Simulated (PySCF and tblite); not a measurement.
C₄H₈, numbered as in [CH2:1]=[CH:2][CH2:3][CH3:4].

Free energies: PBE0-D3(BJ)/def2-TZVP (IEF-PCM, chloroform) on PBE0-D3(BJ)/def2-SVP structures plus GFN2-xTB thermal terms, symmetry and mirror images included. Conformers within 3 kcal/mol (GFN2-xTB free energy) were kept, 8 at most. GIAO shieldings: WP04/pcSseg-1 (IEF-PCM, chloroform). Shifts are against TMS (¹H), TMS (¹³C) at the same level. Codes: tblite and PySCF.

Torsions listed: C1–C2–C3–C4. Of a mirror pair one member is shown.

```
conformer  shape  weight %  dipole D
        1  -120°      70.1      0.54
        2     0°      29.9      0.65
```

(1) How do the computed shifts compare with measured ones?

## Answers

(1) 
```
nucleus  signal  leading conformer  average  measured                                          medium
     ¹H      H3               1.97     1.98         2  not stated per compound (mostly CDCl3 or CCl4)
     ¹H      H4               1.01     1.03         1  not stated per compound (mostly CDCl3 or CCl4)
    ¹³C      C3               33.8     32.7      27.4  not stated per compound (mostly CDCl3 or CCl4)
    ¹³C      C4               18.4     16.9      13.4  not stated per compound (mostly CDCl3 or CCl4)
```

Measured values: Pretsch, Buehlmann, Badertscher, Structure Determination of Organic Compounds, 4th ed. (2009). Mean difference for ¹H: 0.01 ppm, scatter 0.03 ppm. Mean difference for ¹³C: 4.40 ppm, scatter 0.90 ppm. The computed shifts are unscaled and lack vibrational corrections.

The calculation behind this (12 atoms in its input) took 47 s of wall time on one thread of Arm Neoverse V2. The host was shared with other jobs.
